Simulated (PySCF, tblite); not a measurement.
# C₅H₈O: tautomers, part 2 of 4

tblite 0.8.0 and PySCF 2.14.0. Atoms count from 0. Earlier steps stand in the parts before.

### Step 11. Harmonic vibrations (C5H8O, OC1=CCCC1): PBE0-D3(BJ)/def2-SVP

The job: settings as JSON, then the geometry in Å.

```
{"job": {"xc": "PBE0", "basis": "def2-SVP", "d3": "d3bj", "grid": 2, "kind": "hessian"}, "charge": 0, "multiplicity": 1}
O      2.405907     0.417712     0.299134
C      1.075366     0.303344     0.114152
C      0.240786     1.302027    -0.207341
C     -1.181686     0.819345    -0.225892
C     -1.027627    -0.713029    -0.265194
C      0.350620    -0.994580     0.345406
H      2.782188    -0.459233     0.419476
H      0.550523     2.336400    -0.362153
H     -1.725788     1.145970     0.681816
H     -1.764487     1.197428    -1.082216
H     -1.843232    -1.247218     0.243772
H     -1.024673    -1.044631    -1.315420
H      0.296641    -1.206813     1.430546
H      0.860416    -1.857210    -0.120066
```

The program printed:

```text
coarse grid: 11480 points
cycle   1  E = -269.9301401828  dE =  8.044e-01  |g| = 5.873e-01  |ddm| = 3.906e+00
cycle   2  E = -269.8971025716  dE =  3.304e-02  |g| = 7.296e-01  |ddm| = 1.417e+00
cycle   3  E = -270.0034565567  dE = -1.064e-01  |g| = 6.570e-02  |ddm| = 8.193e-01
cycle   4  E = -270.0042119400  dE = -7.554e-04  |g| = 3.070e-02  |ddm| = 9.304e-02
cycle   5  E = -270.0044409315  dE = -2.290e-04  |g| = 5.105e-03  |ddm| = 3.923e-02
cycle   6  E = -270.0044447624  dE = -3.831e-06  |g| = 3.214e-03  |ddm| = 9.067e-03
cycle   7  E = -270.0044473174  dE = -2.555e-06  |g| = 4.280e-04  |ddm| = 3.845e-03
final grid: 110224 points
cycle   8  E = -270.0504842860  dE = -2.248e-05  |g| = 9.226e-03  |ddm| = 3.143e-02
cycle   9  E = -270.0504627114  dE =  2.157e-05  |g| = 1.366e-02  |ddm| = 2.332e-02
cycle  10  E = -270.0505040722  dE = -4.136e-05  |g| = 1.225e-03  |ddm| = 1.483e-02
cycle  11  E = -270.0505044131  dE = -3.408e-07  |g| = 2.576e-04  |ddm| = 1.500e-03
cycle  12  E = -270.0505044271  dE = -1.399e-08  |g| = 1.066e-04  |ddm| = 4.088e-04
cycle  13  E = -270.0505044298  dE = -2.704e-09  |g| = 2.271e-05  |ddm| = 1.342e-04
cycle  14  E = -270.0505044299  dE = -1.147e-10  |g| = 3.273e-06  |ddm| = 3.292e-05
cycle  15  E = -270.0505044299  dE = -1.705e-13  |g| = 1.021e-06  |ddm| = 4.743e-06
converged SCF energy = -270.0505044299

mode    cm-1
  1     172.7
  2     244.7
  3     297.5
  4     402.2
  5     490.7
  6     596.9
  7     661.4
  8     816.5
  9     833.5
 10     905.0
 11     922.9
 12     933.3
 13     982.0
 14    1053.7
 15    1058.4
 16    1138.5
 17    1182.3
 18    1209.5
 19    1220.3
 20    1287.1
 21    1302.2
 22    1331.6
 23    1347.0
 24    1423.0
 25    1449.9
 26    1463.1
 27    1482.2
 28    1784.9
 29    3020.1
 30    3025.8
 31    3071.5
 32    3082.4
 33    3093.2
 34    3142.8
 35    3242.1
 36    3901.1
ZPE 320.430  H(298)-E 337.911  G(298)-E 244.572 kJ/mol  S 313.06 J/(mol K)
```

Wall time 7.3 min (1 thread of Arm Neoverse N1, shared host); peak memory 1.8 GiB.

Zero-point energy 320.43 kJ/mol (xTB gave 311.24).

### Step 12. Single point (C₅H₈O, OC1=CCCC1): PBE0-D3(BJ)/def2-TZVP

Geometry: PBE0-D3(BJ)/def2-SVP.

Settings changed since step 11:

```diff
@@ -1,2 +1,2 @@
-{"job": {"xc": "PBE0", "basis": "def2-SVP", "d3": "d3bj", "grid": 2, "kind": "hessian"}, "charge": 0, "multiplicity": 1}
+{"job": {"kind": "sp", "xc": "PBE0", "basis": "def2-TZVP", "d3": "d3bj", "grid": 2}, "charge": 0, "multiplicity": 1}
 O      2.405907     0.417712     0.299134
```

The program printed:

```text
coarse grid: 11480 points
cycle   1  E = -270.2765168716  dE =  8.418e-01  |g| = 6.272e-01  |ddm| = 2.828e+00
cycle   2  E = -270.2276584636  dE =  4.886e-02  |g| = 8.200e-01  |ddm| = 1.533e+00
cycle   3  E = -270.3569690186  dE = -1.293e-01  |g| = 6.765e-02  |ddm| = 1.002e+00
cycle   4  E = -270.3575614603  dE = -5.924e-04  |g| = 3.892e-02  |ddm| = 8.143e-02
cycle   5  E = -270.3579030115  dE = -3.416e-04  |g| = 5.479e-03  |ddm| = 3.703e-02
cycle   6  E = -270.3579091670  dE = -6.155e-06  |g| = 1.413e-03  |ddm| = 7.096e-03
final grid: 110224 points
cycle   7  E = -270.3458512708  dE = -6.119e-05  |g| = 1.021e-02  |ddm| = 7.934e-02
cycle   8  E = -270.3458234368  dE =  2.783e-05  |g| = 1.536e-02  |ddm| = 2.090e-02
cycle   9  E = -270.3458737460  dE = -5.031e-05  |g| = 1.493e-03  |ddm| = 1.334e-02
cycle  10  E = -270.3458741741  dE = -4.280e-07  |g| = 4.277e-04  |ddm| = 1.697e-03
cycle  11  E = -270.3458742132  dE = -3.912e-08  |g| = 1.430e-04  |ddm| = 4.888e-04
cycle  12  E = -270.3458742177  dE = -4.511e-09  |g| = 4.394e-05  |ddm| = 1.388e-04
converged SCF energy = -270.3458742177
```

It took 20 s on 1 thread of Arm Neoverse N1, shared host; peak memory 0.71 GiB.

### Step 13. Single point (C₅H₈O, OC1=CCCC1): PBE0-D3(BJ)/def2-TZVP in methanol

Geometry: PBE0-D3(BJ)/def2-SVP.

Settings changed since step 12:

```diff
@@ -1,2 +1,2 @@
-{"job": {"kind": "sp", "xc": "PBE0", "basis": "def2-TZVP", "d3": "d3bj", "grid": 2}, "charge": 0, "multiplicity": 1}
+{"job": {"kind": "sp", "xc": "PBE0", "basis": "def2-TZVP", "d3": "d3bj", "grid": 2, "solvent": "methanol"}, "charge": 0, "multiplicity": 1}
 O      2.405907     0.417712     0.299134
```

The program printed:

```text
final grid: 110224 points
cycle   1  E = -270.3540107486  dE = -9.134e-04  |g| = 2.764e-02  |ddm| = 3.000e-01
cycle   2  E = -270.3539747282  dE =  3.602e-05  |g| = 3.214e-02  |ddm| = 5.685e-02
cycle   3  E = -270.3541895334  dE = -2.148e-04  |g| = 4.114e-03  |ddm| = 2.694e-02
cycle   4  E = -270.3541925277  dE = -2.994e-06  |g| = 1.543e-03  |ddm| = 4.306e-03
cycle   5  E = -270.3541930910  dE = -5.633e-07  |g| = 5.186e-04  |ddm| = 2.086e-03
cycle   6  E = -270.3541931485  dE = -5.744e-08  |g| = 1.999e-04  |ddm| = 7.673e-04
cycle   7  E = -270.3541931563  dE = -7.819e-09  |g| = 3.093e-05  |ddm| = 1.786e-04
converged SCF energy = -270.3541931563
```

It took 19 s on 1 thread of Arm Neoverse N1, shared host; peak memory 0.77 GiB.

### Step 14. Tautomers: PBE0-D3(BJ)/def2-TZVP

This step combines the energies above: geometries from PBE0-D3(BJ)/def2-SVP, zero-point and thermal terms from PBE0-D3(BJ)/def2-SVP.

The job: settings as JSON, then the geometry in Å.

```
{"job": {"kind": "ta", "tautomers": ["OC1=CCCC1"], "geom": {"xc": "PBE0", "basis": "def2-SVP", "d3": "d3bj", "grid": 1}, "hess": 1, "level": {"xc": "PBE0", "basis": "def2-TZVP", "d3": "d3bj", "solvents": ["methanol"]}}, "charge": 0, "multiplicity": 1}
O      0.979693     2.184791    -0.893447
C      0.520096     1.158508    -0.468900
C      1.307683    -0.096940    -0.114832
C      0.252018    -1.186390     0.049175
C     -0.974094    -0.429782     0.579625
C     -0.954247     0.885134    -0.194914
H      2.095232    -0.291186    -0.856434
H      1.815815     0.110729     0.844297
H      0.566913    -2.008901     0.707050
H      0.017040    -1.629404    -0.933411
H     -0.848075    -0.231190     1.657331
H     -1.910169    -0.994281     0.463182
H     -1.443267     0.777452    -1.179699
H     -1.426934     1.745113     0.300490
```

Output (the driver's rows laid out field by field):

```text
tautomers, PBE0-D3(BJ)/def2-TZVP // PBE0-D3(BJ)/def2-SVP

row 1
  formula                 C5H8O
  charge                  0
  multiplicity            1
  smiles                  O=C1CCCC1
  kept                    yes
  pieces                  1
  point_group             C1
  electronic              0.0
  enthalpy                0.0
  free_energy             0.0
  solution                methanol 0.0
  share_gas               1.0
  share_solution          methanol 1.0

row 2
  formula                 C5H8O
  charge                  0
  multiplicity            1
  smiles                  OC1=CCCC1
  kept                    yes
  pieces                  1
  point_group             C1
  electronic              57.68
  enthalpy                59.18
  free_energy             58.67
  solution                methanol 59.52
  share_gas               5.266e-11
  share_solution          methanol 3.737e-11
```

Run time: 18 min. Hardware: 1 thread of Arm Neoverse N1, shared host; peak memory 0.77 GiB.

Energies above the first form (kJ/mol, gas phase, 298 K for the thermal columns):

| no. | tautomer | electronic | enthalpy | free energy |
| --- | --- | --- | --- | --- |
| form 0 | O=C1CCCC1 | 0.0 | 0.0 | 0.0 |
| form 1 | OC1=CCCC1 | 57.7 | 59.2 | 58.7 |

Free energies in a continuum (kJ/mol, same sign): methanol: form 0 0.0, form 1 59.5.

Shares at 298 K in the gas phase: 0: 100 %, 1: 0 %.

### Step 15. Single point (C₅H₈O): M06/def2-TZVP

Geometry: PBE0-D3(BJ)/def2-SVP.

Settings changed since step 14:

```diff
@@ -1,2 +1,2 @@
-{"job": {"kind": "ta", "tautomers": ["OC1=CCCC1"], "geom": {"xc": "PBE0", "basis": "def2-SVP", "d3": "d3bj", "grid": 1}, "hess": 1, "level": {"xc": "PBE0", "basis": "def2-TZVP", "d3": "d3bj", "solvents": ["methanol"]}}, "charge": 0, "multiplicity": 1}
+{"job": {"kind": "sp", "xc": "M06", "basis": "def2-TZVP", "grid": 3}, "charge": 0, "multiplicity": 1}
 O      0.979693     2.184791    -0.893447
```

The program printed:

```text
coarse grid: 50856 points
cycle   1  E = -270.3386974826  dE =  8.537e-01  |g| = 8.463e-01  |ddm| = 2.918e+00
cycle   2  E = -269.9766191624  dE =  3.621e-01  |g| = 1.629e+00  |ddm| = 8.729e+00
cycle   3  E = -270.4745807602  dE = -4.980e-01  |g| = 2.027e-01  |ddm| = 7.476e+00
cycle   4  E = -270.4828957412  dE = -8.315e-03  |g| = 7.508e-02  |ddm| = 2.812e-01
cycle   5  E = -270.4841994895  dE = -1.304e-03  |g| = 9.123e-03  |ddm| = 8.128e-02
cycle   6  E = -270.4842138774  dE = -1.439e-05  |g| = 4.494e-03  |ddm| = 1.322e-02
cycle   7  E = -270.4842183025  dE = -4.425e-06  |g| = 1.165e-03  |ddm| = 7.594e-03
final grid: 163136 points
cycle   8  E = -270.4840232809  dE = -8.462e-06  |g| = 1.498e-03  |ddm| = 2.571e-02
cycle   9  E = -270.4840231994  dE =  8.151e-08  |g| = 1.606e-03  |ddm| = 3.344e-03
cycle  10  E = -270.4840238212  dE = -6.218e-07  |g| = 1.854e-04  |ddm| = 1.493e-03
cycle  11  E = -270.4840238279  dE = -6.628e-09  |g| = 7.899e-05  |ddm| = 2.788e-04
converged SCF energy = -270.4840238279
```

Run time: 44 s. Hardware: 1 thread of Arm Neoverse N1, shared host; peak memory 0.74 GiB.

### Step 16. Single point (C₅H₈O, OC1=CCCC1): M06/def2-TZVP

Geometry: PBE0-D3(BJ)/def2-SVP.

The job: settings as JSON, then the geometry in Å.

```
{"job": {"kind": "sp", "xc": "M06", "basis": "def2-TZVP", "grid": 3}, "charge": 0, "multiplicity": 1}
O      2.405907     0.417712     0.299134
C      1.075366     0.303344     0.114152
C      0.240786     1.302027    -0.207341
C     -1.181686     0.819345    -0.225892
C     -1.027627    -0.713029    -0.265194
C      0.350620    -0.994580     0.345406
H      2.782188    -0.459233     0.419476
H      0.550523     2.336400    -0.362153
H     -1.725788     1.145970     0.681816
H     -1.764487     1.197428    -1.082216
H     -1.843232    -1.247218     0.243772
H     -1.024673    -1.044631    -1.315420
H      0.296641    -1.206813     1.430546
H      0.860416    -1.857210    -0.120066
```

The program printed:

```text
coarse grid: 50856 points
cycle   1  E = -270.3628886654  dE =  8.999e-01  |g| = 6.802e-01  |ddm| = 3.068e+00
cycle   2  E = -270.3023937356  dE =  6.049e-02  |g| = 9.031e-01  |ddm| = 1.927e+00
cycle   3  E = -270.4587114221  dE = -1.563e-01  |g| = 6.715e-02  |ddm| = 1.197e+00
cycle   4  E = -270.4591526911  dE = -4.413e-04  |g| = 4.585e-02  |ddm| = 1.190e-01
cycle   5  E = -270.4596035752  dE = -4.509e-04  |g| = 8.431e-03  |ddm| = 4.381e-02
cycle   6  E = -270.4596166874  dE = -1.311e-05  |g| = 3.455e-03  |ddm| = 1.648e-02
cycle   7  E = -270.4596188891  dE = -2.202e-06  |g| = 1.617e-03  |ddm| = 3.995e-03
final grid: 163136 points
cycle   8  E = -270.4595465973  dE = -5.321e-06  |g| = 2.928e-03  |ddm| = 2.194e-02
cycle   9  E = -270.4595421036  dE =  4.494e-06  |g| = 5.199e-03  |ddm| = 6.815e-03
cycle  10  E = -270.4595486408  dE = -6.537e-06  |g| = 2.236e-04  |ddm| = 4.195e-03
cycle  11  E = -270.4595486478  dE = -6.983e-09  |g| = 1.331e-04  |ddm| = 3.263e-04
cycle  12  E = -270.4595486511  dE = -3.284e-09  |g| = 2.592e-05  |ddm| = 1.246e-04
converged SCF energy = -270.4595486511
```

Wall time 47 s (1 thread of Arm Neoverse N1, shared host); peak memory 0.74 GiB.

### Step 17. Tautomers: M06/def2-TZVP

This step combines the energies above: geometries from PBE0-D3(BJ)/def2-SVP, zero-point and thermal terms from PBE0-D3(BJ)/def2-SVP.

The job: settings as JSON, then the geometry in Å.

```
{"job": {"kind": "ta", "tautomers": ["OC1=CCCC1"], "geom": {"xc": "PBE0", "basis": "def2-SVP", "d3": "d3bj", "grid": 1}, "hess": 1, "level": {"xc": "M06", "basis": "def2-TZVP", "grid": 3}}, "charge": 0, "multiplicity": 1}
O      0.979693     2.184791    -0.893447
C      0.520096     1.158508    -0.468900
C      1.307683    -0.096940    -0.114832
C      0.252018    -1.186390     0.049175
C     -0.974094    -0.429782     0.579625
C     -0.954247     0.885134    -0.194914
H      2.095232    -0.291186    -0.856434
H      1.815815     0.110729     0.844297
H      0.566913    -2.008901     0.707050
H      0.017040    -1.629404    -0.933411
H     -0.848075    -0.231190     1.657331
H     -1.910169    -0.994281     0.463182
H     -1.443267     0.777452    -1.179699
H     -1.426934     1.745113     0.300490
```

Output (the driver's rows laid out field by field):

```text
tautomers, M06/def2-TZVP // PBE0-D3(BJ)/def2-SVP

row 1
  formula                 C5H8O
  charge                  0
  multiplicity            1
  smiles                  O=C1CCCC1
  kept                    yes
  pieces                  1
  point_group             C1
  electronic              0.0
  enthalpy                0.0
  free_energy             0.0
  share_gas               1.0

row 2
  formula                 C5H8O
  charge                  0
  multiplicity            1
  smiles                  OC1=CCCC1
  kept                    yes
  pieces                  1
  point_group             C1
  electronic              64.26
  enthalpy                65.76
  free_energy             65.25
  share_gas               3.704e-12
```

Run time: 91 s. Hardware: 1 thread of Arm Neoverse N1, shared host; peak memory 0.74 GiB.

Energies above the first form (kJ/mol, gas phase, 298 K for the thermal columns):

| no. | tautomer | electronic | enthalpy | free energy |
| --- | --- | --- | --- | --- |
| form 0 | O=C1CCCC1 | 0.0 | 0.0 | 0.0 |
| form 1 | OC1=CCCC1 | 64.3 | 65.8 | 65.2 |

Shares at 298 K in the gas phase: 0: 100 %, 1: 0 %.

### Step 18. Single point (C5H8O): PBE0-D3(BJ)/def2-SVPD

Geometry: PBE0-D3(BJ)/def2-SVP.

Settings changed since step 17:

```diff
@@ -1,2 +1,2 @@
-{"job": {"kind": "ta", "tautomers": ["OC1=CCCC1"], "geom": {"xc": "PBE0", "basis": "def2-SVP", "d3": "d3bj", "grid": 1}, "hess": 1, "level": {"xc": "M06", "basis": "def2-TZVP", "grid": 3}}, "charge": 0, "multiplicity": 1}
+{"job": {"kind": "sp", "xc": "PBE0", "basis": "def2-SVPD", "d3": "d3bj", "grid": 2}, "charge": 0, "multiplicity": 1}
 O      0.979693     2.184791    -0.893447
```

The program printed:

```text
coarse grid: 11480 points
cycle   1  E = -269.9249129461  dE =  7.474e-01  |g| = 7.414e-01  |ddm| = 4.892e+00
cycle   2  E = -269.5895676895  dE =  3.353e-01  |g| = 1.509e+00  |ddm| = 3.217e+00
cycle   3  E = -270.0370852600  dE = -4.475e-01  |g| = 1.592e-01  |ddm| = 2.584e+00
cycle   4  E = -270.0428000951  dE = -5.715e-03  |g| = 5.466e-02  |ddm| = 2.682e-01
cycle   5  E = -270.0435106909  dE = -7.106e-04  |g| = 7.070e-03  |ddm| = 9.978e-02
cycle   6  E = -270.0435203831  dE = -9.692e-06  |g| = 2.694e-03  |ddm| = 1.740e-02
final grid: 110224 points
cycle   7  E = -270.0902774602  dE = -1.155e-05  |g| = 1.385e-02  |ddm| = 1.158e-01
cycle   8  E = -270.0901687312  dE =  1.087e-04  |g| = 2.723e-02  |ddm| = 4.854e-02
cycle   9  E = -270.0903166201  dE = -1.479e-04  |g| = 2.186e-03  |ddm| = 3.371e-02
cycle  10  E = -270.0903177061  dE = -1.086e-06  |g| = 1.529e-04  |ddm| = 2.602e-03
cycle  11  E = -270.0903177120  dE = -5.856e-09  |g| = 3.090e-05  |ddm| = 6.391e-04
converged SCF energy = -270.0903177120
```

Run time: 13 s. Hardware: 1 thread of Arm Neoverse N1, shared host; peak memory 0.63 GiB.

### Step 19. Single point (C₅H₈O, OC1=CCCC1): PBE0-D3(BJ)/def2-SVPD

Geometry: PBE0-D3(BJ)/def2-SVP.

The job: settings as JSON, then the geometry in Å.

```
{"job": {"kind": "sp", "xc": "PBE0", "basis": "def2-SVPD", "d3": "d3bj", "grid": 2}, "charge": 0, "multiplicity": 1}
O      2.405907     0.417712     0.299134
C      1.075366     0.303344     0.114152
C      0.240786     1.302027    -0.207341
C     -1.181686     0.819345    -0.225892
C     -1.027627    -0.713029    -0.265194
C      0.350620    -0.994580     0.345406
H      2.782188    -0.459233     0.419476
H      0.550523     2.336400    -0.362153
H     -1.725788     1.145970     0.681816
H     -1.764487     1.197428    -1.082216
H     -1.843232    -1.247218     0.243772
H     -1.024673    -1.044631    -1.315420
H      0.296641    -1.206813     1.430546
H      0.860416    -1.857210    -0.120066
```

The program printed:

```text
coarse grid: 11480 points
cycle   1  E = -269.9503542224  dE =  7.935e-01  |g| = 5.725e-01  |ddm| = 5.843e+00
cycle   2  E = -269.9059403210  dE =  4.441e-02  |g| = 7.540e-01  |ddm| = 1.843e+00
cycle   3  E = -270.0218962852  dE = -1.160e-01  |g| = 6.541e-02  |ddm| = 1.008e+00
cycle   4  E = -270.0225713763  dE = -6.751e-04  |g| = 3.269e-02  |ddm| = 1.608e-01
cycle   5  E = -270.0228264915  dE = -2.551e-04  |g| = 4.519e-03  |ddm| = 9.029e-02
cycle   6  E = -270.0228308719  dE = -4.380e-06  |g| = 1.213e-03  |ddm| = 1.399e-02
final grid: 110224 points
cycle   7  E = -270.0688305363  dE = -2.608e-05  |g| = 9.971e-03  |ddm| = 1.305e-01
cycle   8  E = -270.0688018621  dE =  2.867e-05  |g| = 1.527e-02  |ddm| = 4.583e-02
cycle   9  E = -270.0688531655  dE = -5.130e-05  |g| = 1.406e-03  |ddm| = 2.601e-02
cycle  10  E = -270.0688536165  dE = -4.510e-07  |g| = 2.652e-04  |ddm| = 2.427e-03
cycle  11  E = -270.0688536307  dE = -1.418e-08  |g| = 1.191e-04  |ddm| = 9.289e-04
cycle  12  E = -270.0688536340  dE = -3.312e-09  |g| = 3.011e-05  |ddm| = 2.272e-04
converged SCF energy = -270.0688536340
```

Wall time 14 s (1 thread of Arm Neoverse N1, shared host); peak memory 0.63 GiB.

### Step 20. Tautomers: PBE0-D3(BJ)/def2-SVPD

This step combines the energies above: geometries from PBE0-D3(BJ)/def2-SVP, zero-point and thermal terms from PBE0-D3(BJ)/def2-SVP.

The job: settings as JSON, then the geometry in Å.

```
{"job": {"kind": "ta", "tautomers": ["OC1=CCCC1"], "geom": {"xc": "PBE0", "basis": "def2-SVP", "d3": "d3bj", "grid": 1}, "hess": 1, "level": {"xc": "PBE0", "basis": "def2-SVPD", "d3": "d3bj"}}, "charge": 0, "multiplicity": 1}
O      0.979693     2.184791    -0.893447
C      0.520096     1.158508    -0.468900
C      1.307683    -0.096940    -0.114832
C      0.252018    -1.186390     0.049175
C     -0.974094    -0.429782     0.579625
C     -0.954247     0.885134    -0.194914
H      2.095232    -0.291186    -0.856434
H      1.815815     0.110729     0.844297
H      0.566913    -2.008901     0.707050
H      0.017040    -1.629404    -0.933411
H     -0.848075    -0.231190     1.657331
H     -1.910169    -0.994281     0.463182
H     -1.443267     0.777452    -1.179699
H     -1.426934     1.745113     0.300490
```

Output (the driver's rows laid out field by field):

```text
tautomers, PBE0-D3(BJ)/def2-SVPD // PBE0-D3(BJ)/def2-SVP

row 1
  formula                 C5H8O
  charge                  0
  multiplicity            1
  smiles                  O=C1CCCC1
  kept                    yes
  pieces                  1
  point_group             C1
  electronic              0.0
  enthalpy                0.0
  free_energy             0.0
  share_gas               1.0

row 2
  formula                 C5H8O
  charge                  0
  multiplicity            1
  smiles                  OC1=CCCC1
  kept                    yes
  pieces                  1
  point_group             C1
  electronic              56.35
  enthalpy                57.85
  free_energy             57.35
  share_gas               8.968e-11
```

It took 27 s on 1 thread of Arm Neoverse N1, shared host; peak memory 0.63 GiB.

Energies above the first form (kJ/mol, gas phase, 298 K for the thermal columns):

| no. | tautomer | electronic | enthalpy | free energy |
| --- | --- | --- | --- | --- |
| form 0 | O=C1CCCC1 | 0.0 | 0.0 | 0.0 |
| form 1 | OC1=CCCC1 | 56.4 | 57.9 | 57.4 |

Shares at 298 K in the gas phase: 0: 100 %, 1: 0 %.

### Step 21. Single point (C5H8O): PBE0-D3(BJ)/6-31G*

Geometry: PBE0-D3(BJ)/def2-SVP.

Settings changed since step 20:

```diff
@@ -1,2 +1,2 @@
-{"job": {"kind": "ta", "tautomers": ["OC1=CCCC1"], "geom": {"xc": "PBE0", "basis": "def2-SVP", "d3": "d3bj", "grid": 1}, "hess": 1, "level": {"xc": "PBE0", "basis": "def2-SVPD", "d3": "d3bj"}}, "charge": 0, "multiplicity": 1}
+{"job": {"kind": "sp", "xc": "PBE0", "basis": "6-31G*", "d3": "d3bj", "grid": 2}, "charge": 0, "multiplicity": 1}
 O      0.979693     2.184791    -0.893447
```

The program printed:

```text
coarse grid: 11480 points
cycle   1  E = -270.1871240501  dE =  8.076e-01  |g| = 7.777e-01  |ddm| = 3.376e+00
cycle   2  E = -269.8622716283  dE =  3.249e-01  |g| = 1.508e+00  |ddm| = 2.192e+00
cycle   3  E = -270.3092957190  dE = -4.470e-01  |g| = 1.775e-01  |ddm| = 1.609e+00
cycle   4  E = -270.3166389128  dE = -7.343e-03  |g| = 5.140e-02  |ddm| = 2.121e-01
cycle   5  E = -270.3172501439  dE = -6.112e-04  |g| = 8.496e-03  |ddm| = 5.165e-02
cycle   6  E = -270.3172648220  dE = -1.468e-05  |g| = 3.171e-03  |ddm| = 9.142e-03
cycle   7  E = -270.3172670668  dE = -2.245e-06  |g| = 7.145e-04  |ddm| = 4.175e-03
final grid: 110224 points
cycle   8  E = -270.2646535447  dE = -1.160e-05  |g| = 1.130e-02  |ddm| = 2.170e-02
cycle   9  E = -270.2645832893  dE =  7.026e-05  |g| = 2.191e-02  |ddm| = 2.685e-02
cycle  10  E = -270.2646807777  dE = -9.749e-05  |g| = 1.792e-03  |ddm| = 1.816e-02
cycle  11  E = -270.2646814984  dE = -7.207e-07  |g| = 1.605e-04  |ddm| = 1.601e-03
cycle  12  E = -270.2646815042  dE = -5.772e-09  |g| = 4.130e-05  |ddm| = 2.122e-04
converged SCF energy = -270.2646815042
```

Run time: 5.5 s. Hardware: 1 thread of Arm Neoverse N1, shared host.

(Continued in part 3 of 4.)
